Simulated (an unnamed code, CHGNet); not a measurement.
For SrMoO4 (I4₁/a, No. 88), the machine-learned potential CHGNet 0.3.0 (trained on PBE and PBE+U data) gives:

```
Quantity                Value
-------------------  --------
lattice constant a    5.488 Å
lattice parameter c  12.155 Å
```

What does r²SCAN (plane waves, PAW; the unnamed code) give for the same quantities?


- lattice constant a: 5.411 Å (falls by 1.4 %)
- lattice parameter c: 11.986 Å (falls by 1.4 %)

Changes are worked out from the printed values.

Unless a cell is named, each level is at its own relaxed cell (CHGNet 0.3.0 15.26, r²SCAN 14.62 Å³/atom).

The unnamed code's density-functional and Hartree–Fock values are scalar-relativistic unless marked +SOC, with PAW data made under PBE.
